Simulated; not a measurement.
The input, for the program:

```yaml
crystal:
  periodic: [false, false, false]
  atoms:
    - {symbol: Si, position_ang: [0.000000, 0.000000, 0.000000]}
    - {symbol: N, position_ang: [0.000000, 0.000000, 1.712000]}
basis:
  gaussian: {orbitals: cc-pVDZ}
magnetization: {spin_polarized: false, initial_magnetization: 1}
correlation: {method: fic_mrcisd_q, electrons: outside_noble_gas, active_space: {window: {electrons: 3, orbitals: 3}}}
```

```sh
$ dft run in.yaml --threads 1 --pin off --events-out ev --progress --plain --max-ram 2393MiB
```

Log:

```
321 factors; integrals over basis functions are off by at most 6.1e-4 eV
mean field evaluation 1: about -9333.9264 eV, gradient 3.8e1 eV
mean field evaluation 2: about -9333.9297 eV, gradient 3.8e1 eV
mean field evaluation 4: about -9339.4705 eV, gradient 3.1e0 eV
mean field evaluation 8: about -9339.8814 eV, gradient 1.9e-1 eV
mean field evaluation 16: about -9339.9482 eV, gradient 7.3e-1 eV
mean field evaluation 32: about -9333.9264 eV, gradient 3.8e1 eV
mean field evaluation 64: about -9340.2017 eV, gradient 4.9e0 eV
mean field evaluation 96: about -9321.1130 eV, gradient 7.3e1 eV
mean field -9340.65310211 eV, -343.2626701804 hartree, gradient 2.7e-6 eV, S^2 0.750000; 11 other end points of the search recorded, 0 dependent functions left out
reference -9340.65310211 eV, -343.2626701804 hartree; 11, 10 occupied and 21, 22 virtual orbitals, 321 factors
state -9341.64587555 eV, -343.2991539316 hartree
contracted CI cycle   1: correlation 0.00000000 eV, 0.0000000000 hartree, residual 1.93e1 eV
contracted CI cycle   2: correlation -5.01385900 eV, -0.1842559199 hartree, residual 3.39e0 eV
contracted CI cycle   3: correlation -5.21904258 eV, -0.1917962772 hartree, residual 1.02e0 eV
contracted CI cycle   4: correlation -5.23998028 eV, -0.1925657235 hartree, residual 3.03e-1 eV
contracted CI cycle   5: correlation -5.24191194 eV, -0.1926367106 hartree, residual 9.61e-2 eV
contracted CI cycle   6: correlation -5.24210458 eV, -0.1926437901 hartree, residual 3.48e-2 eV
contracted CI cycle   7: correlation -5.24213351 eV, -0.1926448534 hartree, residual 1.50e-2 eV
contracted CI cycle   8: correlation -5.24213925 eV, -0.1926450644 hartree, residual 6.05e-3 eV
contracted CI cycle   9: correlation -5.24214006 eV, -0.1926450940 hartree, residual 2.18e-3 eV
contracted CI cycle  10: correlation -5.24214017 eV, -0.1926450979 hartree, residual 8.43e-4 eV
contracted CI cycle  11: correlation -5.24214018 eV, -0.1926450985 hartree, residual 3.04e-4 eV
state -9341.64587555 eV, -343.2991539316 hartree; corrected -9347.44377829 eV, -343.5122229271 hartree
Total energy: -9347.44377829 eV, -343.5122229271 hartree
```

Natural occupations: 1.8404 1.0000 0.1596.

Ran on 1 thread of Arm Neoverse V1, shared host: 1 s wall, 0.18 GiB peak host memory.
